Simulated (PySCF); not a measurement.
ClNa, charge -1, doublet, at the geometry of the source list (a state made from the parent by changing its charge; the spin is typed, not shown lowest) (in this run its highest filled SCF level lies above zero, so its values depend strongly on the basis, on diffuse functions most of all). Base run: B3LYP/def2-SVP in PySCF.

Input for PySCF:
```python
from pyscf import gto, scf, dft

mol = gto.Mole()
mol.atom = '''
    Na   -0.68920000   -0.60870000   -0.64730000
    Cl    0.68920000    0.60870000    0.64730000
'''
mol.basis = 'def2-svp'
mol.charge = -1
mol.spin = 1
mol.verbose = 4
mol.build()

mf = dft.UKS(mol)
mf.xc = 'b3lyp'
mf.kernel()
mf.analyze()
```

The base run was repeated with changes; each row names its change, and settings that it needs were set with it.

```json
[
 {"change": "base", "E (Eh)": "-622.39743", "HOMO (eV)": "1.15", "<S^2>": "0.750", "core-seconds (rough)": "1"},
 {"change": "functional = pw6b95", "E (Eh)": "-622.89230", "HOMO (eV)": "1.07", "<S^2>": "0.750", "core-seconds (rough)": "1"},
 {"change": "functional = wb97m_v", "E (Eh)": "-622.31956", "HOMO (eV)": "0.38", "<S^2>": "0.751", "core-seconds (rough)": "30"},
 {"change": "functional = pw91,pw91", "E (Eh)": "-622.32931", "HOMO (eV)": "1.45", "<S^2>": "0.750", "core-seconds (rough)": "1"},
 {"change": "functional = hf", "E (Eh)": "-621.22883", "HOMO (eV)": "-0.27", "<S^2>": "0.750", "core-seconds (rough)": "0.2"},
 {"change": "functional = o3lyp", "E (Eh)": "-622.34787", "HOMO (eV)": "1.38", "<S^2>": "0.750", "core-seconds (rough)": "1"},
 {"change": "functional = b97m_v", "E (Eh)": "-622.20232", "HOMO (eV)": "2.08", "<S^2>": "0.754", "core-seconds (rough)": "80"},
 {"change": "functional = revpbe", "E (Eh)": "-622.24055", "HOMO (eV)": "1.47", "<S^2>": "0.750", "core-seconds (rough)": "1"},
 {"change": "functional = lda,vwn", "E (Eh)": "-620.03492", "HOMO (eV)": "1.50", "<S^2>": "0.750", "core-seconds (rough)": "0.6"},
 {"change": "functional = pbe", "E (Eh)": "-622.06055", "HOMO (eV)": "1.47", "<S^2>": "0.750", "core-seconds (rough)": "1"},
 {"change": "functional = hse06", "E (Eh)": "-622.14833", "HOMO (eV)": "1.31", "<S^2>": "0.750", "core-seconds (rough)": "2"},
 {"change": "functional = scan", "E (Eh)": "-622.39269", "HOMO (eV)": "1.43", "<S^2>": "0.750", "core-seconds (rough)": "2"},
 {"change": "functional = bhandhlyp", "E (Eh)": "-622.36049", "HOMO (eV)": "0.66", "<S^2>": "0.750", "core-seconds (rough)": "1"}
]
```

Absolute energies of different levels of theory aren't comparable as measures of quality.

Open shells are given as the SCF converged; they aren't shown to be the lowest states, and a large step between rows can be another state.
